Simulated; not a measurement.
Consider the substitution at a C–C bond: `CCCCS` + `OCF` → `CCCOCF` + CH₃SH.

Isolated molecules relaxed with PBE0-D4/def2-TZVP; ΔE leaves out vibrations. CCSD(T)/CBS adds triple-zeta CCSD(T) − MP2 to the extrapolated MP2 energy (def2 sets, frozen cores). This one scheme is used for every species. DFT in def2-TZVPP. B3LYP here is the variant with VWN-RPA as its local correlation; programs differ in this. Each species was taken in one conformer, which may not be the lowest.

`CCCCS`:

```xyz
15

C    -1.934    0.502    0.874
C    -0.914   -0.426    0.239
C     0.359    0.297   -0.175
C     1.379   -0.634   -0.801
S     2.887    0.188   -1.378
H    -1.530    0.977    1.772
H    -2.841   -0.035    1.161
H    -2.224    1.299    0.184
H    -0.663   -1.232    0.938
H    -1.354   -0.912   -0.639
H     0.804    0.783    0.701
H     0.124    1.099   -0.882
H     0.968   -1.105   -1.698
H     1.649   -1.441   -0.116
H     3.289    0.640   -0.180
```

`OCF`:

```xyz
6

O    -0.540    0.139    0.927
C     0.318    0.023   -0.134
F    -0.138    0.742   -1.222
H    -1.349   -0.345    0.735
H     0.436   -1.011   -0.477
H     1.273    0.452    0.171
```

`CCCOCF`:

Z-matrix (Å, degrees):
```
C
C 1 1.519
H 1 1.094 2 111.4
H 1 1.094 2 111.4 3 -120.1
H 1 1.091 2 111.1 3 119.9
C 2 1.515 1 111.3 3 60.7
H 2 1.092 1 110.5 3 -61.1
H 2 1.094 1 110.4 3 -178.9
O 6 1.421 2 113.3 1 175.4
H 6 1.099 2 110.5 1 -61.4
H 6 1.094 2 110.0 1 57.3
C 9 1.359 6 116.0 2 91.3
F 12 1.387 9 112.0 6 -74.7
H 12 1.099 9 112.1 6 44.3
H 12 1.091 9 107.7 6 167.7
```

CH₃SH:

Cartesian coordinates in Å:
```
C 0.309 -0.067 0.376
S -0.134 0.312 -1.333
H -0.121 0.654 1.070
H 1.395 0.003 0.431
H 0.012 -1.079 0.651
H -1.461 0.177 -1.195
```

```json
{"level": "B3LYP-D4", "ΔE (kJ/mol)": "30.9"}
{"level": "CCSD/CBS(def2)", "ΔE (kJ/mol)": "39.2"}
```

Q: What does CCSD(T)/CBS give? (An estimate is asked.)

A: the program gave: +39.5 kJ/mol. The listed levels differ from it by -8.6, -0.3 kJ/mol.

Largest T1 diagnostic among the species: 0.011.

In def2-TZVPP, CCSD(T) changes the Hartree–Fock value by +8.6 kJ/mol (the triples alone add +0.3 kJ/mol) and MP2 changes it by +15.1 kJ/mol.

CCSD(T)/CBS has its own doubt, a few kJ/mol and more with outer-core shells, so smaller differences from it don't rank the levels.

Wall-clock times of runs on species here (6 to 15 atoms): PBE0-D4/def2-TZVPP single point (4 runs), 0.35 to 4.6 s each on 2 to 4 threads, plus one NVIDIA H100 GPU for one of the runs; B3LYP-D4/def2-TZVPP single point (4 runs), 0.5 to 8 s each on 2 to 4 threads, plus one NVIDIA H100 GPU for one of the runs; PBE0-D4/def2-TZVP relaxation (4 runs), 2.7 to 26 s each on 2 to 4 threads, plus one NVIDIA H100 GPU for one of the runs; PBE0-D4/def2-TZVP vibrational analysis (3 runs), 7.5 s to 4.7 min each on 2 to 4 threads. They ran on various AMD EPYC, Arm Neoverse and Intel Xeon processors (where recorded). Some hosts and some GPUs were shared, so the times are rough. The program was a development build.
